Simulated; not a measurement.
**Interlayer binding energy of 1T (CdI2-type) TiSe2 at several levels of theory**

No measured value is used here.

```json
[
 {"level (code)": "LDA", "value (meV/Å²)": "[?]", "cell (Å³/atom)": "19.80"},
 {"level (code)": "PBE", "value (meV/Å²)": "1.2", "cell (Å³/atom)": "24.35"},
 {"level (code)": "PBE-D3(BJ)", "value (meV/Å²)": "35.8", "cell (Å³/atom)": "20.52"},
 {"level (code)": "PBE-D4", "value (meV/Å²)": "[?]", "cell (Å³/atom)": "21.04"},
 {"level (code)": "rVV10", "value (meV/Å²)": "27.6", "cell (Å³/atom)": "22.43"},
 {"level (code)": "HSE06-D3(BJ)", "value (meV/Å²)": "47.9", "cell (Å³/atom)": "20.52"},
 {"level (code)": "PBE0-D3(BJ)", "value (meV/Å²)": "39.2", "cell (Å³/atom)": "20.52"}
]
```

Problem. Fill in the missing entries.

Solution. 
- LDA, value (meV/Å²): 20.2
- PBE-D4, value (meV/Å²): 25.9

LDA, PBE: the cell comes from a level without a dispersion term, which matters for the spacing of layers, chains or molecules. HSE06-D3(BJ), PBE0-D3(BJ): hybrids on metals are sensitive to the k mesh and can open a false gap. Values are at the level's own relaxed cell; HSE06-D3(BJ) at the PBE-D3(BJ) cell; PBE0-D3(BJ) at the PBE-D3(BJ) cell. The program's density-functional and Hartree–Fock values are scalar-relativistic unless marked +SOC, with PAW data made under PBE.
